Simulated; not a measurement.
Breaking the N1–H2 bond in NH (multiplicity 3 held). Energies count from the point at 1.042 Å.


R- and RO- levels are restricted; in cc, def2 and unpolarised 6-31G sets they are followed outwards from rest. U- levels take the lowest unrestricted solution at each point, which mixes spins at long bonds. Full CI gives the lowest state of the spin. Curves can end on different states.

Cores are frozen in the correlated methods.

Programs: an electronic-structure code (Gaussian basis) for Hartree–Fock, density functionals and correlated methods.

Energies in eV.

| R (Å) | U-HF/cc-pVDZ | RO-SCS-MP2/cc-pVDZ | U-SCS-MP2/cc-pVDZ | FCI/cc-pVDZ |
|---|---|---|---|---|
| 0.834 | 1.29 | 1.43 | 1.43 | 1.49 |
| 0.938 | 0.22 | 0.29 | 0.29 | 0.32 |
| 1.042 | 0.00 | 0.00 | 0.00 | 0.00 |
| 1.146 | 0.21 | 0.15 | 0.15 | 0.11 |
| 1.250 | 0.64 | 0.52 | 0.54 | 0.43 |
| 1.407 | 1.33 | 1.24 | 1.42 | 1.05 |
| 1.563 | 1.77 | 2.00 | 2.24 | 1.65 |
| 1.823 | 2.02 | 3.12 | 2.82 | 2.40 |
| 2.084 | 2.07 | 3.98 | 2.99 | 2.80 |
| 2.396 | 2.07 | 4.66 | 3.04 | 2.99 |
| 2.813 | 2.07 | 5.01 | 3.06 | 3.07 |
| 3.334 | 2.07 | 4.70 | 3.06 | 3.09 |
| 4.168 | 2.07 | 3.10 | 3.07 | 3.10 |

Doubts at one or more of the structures used: a spin-contaminated determinant (U-HF/cc-pVDZ, U-SCS-MP2/cc-pVDZ); a restricted determinant that unrestricted orbitals would lower (RO-SCS-MP2/cc-pVDZ).

The program is an electronic-structure code.
